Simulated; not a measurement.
Reaction: C2H5 (SMILES [CH2]C, doublet) → C2H5- (SMILES [CH2-]C) (an electron is taken up)
Each species at its own B3LYP-D3(BJ)/def2-TZVP minimum.

Wanted: adiabatic electron affinity (0 K, harmonic B3LYP-D3(BJ) zero-point energies), positive where energy is released, in eV. Open shells are spin-unrestricted; no spin-orbit coupling. Cores are frozen in correlated methods. Rows without X2C or -DK are non-relativistic. CBS(X,Y): correlation extrapolated as X^-3, Hartree-Fock from the larger set. A bracket is a step between two methods taken in the basis named. 'core' is core correlation in cc-pwCVTZ, 'X2C' scalar relativity in cc-pVTZ-DK, both at CCSD(T).

```tsv
level	program	adiabatic electron affinity (eV)
CCSD/aug-cc-pVQZ	unnamed code	-0.37
```

Question: Estimate the value at CCSD(T)/CBS(aug-cc-pVTZ,aug-cc-pVQZ) + [CCSDT(Q) - CCSD(T)]/aug-cc-pVDZ + core + X2C.

Answer: -0.21 eV; the difference of CCSD/aug-cc-pVQZ is -0.16 eV.
